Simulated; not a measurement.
Input for the program: U-CCSD(T)/cc-pV(D+d)Z on COS (SMILES O=C=S), a point of a bond scan (R = 1.562 Å). Files ending in .json are basis or fitting sets from the Basis Set Exchange.

Input:
```yaml
crystal:
  periodic: [false, false, false]
  atoms:
    - {symbol: O, position_ang: [-0.00000000, -0.00000000, -1.68048582]}
    - {symbol: C, position_ang: [-0.00000000, -0.00000000, -0.52503320]}
    - {symbol: S, position_ang: [0.00000000, 0.00000000, 1.03713036]}
basis:
  gaussian:
    orbitals: cc-pV_D+d_Z.json
correlation: {method: ccsd_t, electrons: outside_noble_gas}
scf: {omitted_lower_state_checks: [cluster_reference]}
magnetization: {spin_polarized: true, initial_magnetization: 0}
```

Program output:

```
WARN dft: RAYON_NUM_THREADS=1 ignored (pool sized by the plan → 1); use --threads N
Functional definition: HF
these checks for a lower state are left out or cut short: cluster_reference
integrals: 0.03 GiB planned
490 factors; integrals over basis functions are off by at most 1.3e-3 eV
mean field: 0.10 GiB planned
mean field evaluation 1: about -13884.1173 eV, gradient 2.0e1 eV
mean field evaluation 2: about -13884.1241 eV, gradient 2.0e1 eV
mean field evaluation 4: about -13885.8274 eV, gradient 1.6e0 eV
mean field evaluation 8: about -13885.8483 eV, gradient 3.1e-4 eV
mean field -13885.84828164 eV, -510.2955121844 hartree, gradient 2.2e-6 eV, S^2 0.000000; 0 other end points of the search recorded, 0 dependent functions left out
7 core orbitals not correlated
reference -13885.84828164 eV, -510.2955121844 hartree; 8, 8 occupied and 36, 36 virtual orbitals, 490 factors
second order -11.88978611 eV of doubles, -0.00000000 eV of singles
coupled cluster: 0.12 GiB planned
cycle   1  -11.53329655 eV  change    3.6e-1 eV  update   1.2e-1
cycle   2  -11.96363077 eV  change   -4.3e-1 eV  update   4.1e-2
cycle   3  -12.06651255 eV  change   -1.0e-1 eV  update   1.8e-2
cycle   4  -12.06277606 eV  change    3.7e-3 eV  update   4.1e-3
cycle   5  -12.06098688 eV  change    1.8e-3 eV  update   1.4e-3
cycle   6  -12.06097067 eV  change    1.6e-5 eV  update   5.8e-4
cycle   7  -12.06073769 eV  change    2.3e-4 eV  update   1.5e-4
cycle   8  -12.06075430 eV  change   -1.7e-5 eV  update   5.9e-5
cycle   9  -12.06077058 eV  change   -1.6e-5 eV  update   1.8e-5
perturbative correction -0.55380101 eV, -0.0203518117 hartree
Total energy: -13898.46285323 eV, -510.7590891398 hartree
Checks for a lower state left out: cluster_reference
```

Self-consistency was reached.

Cost: very roughly 2.6 core-seconds.
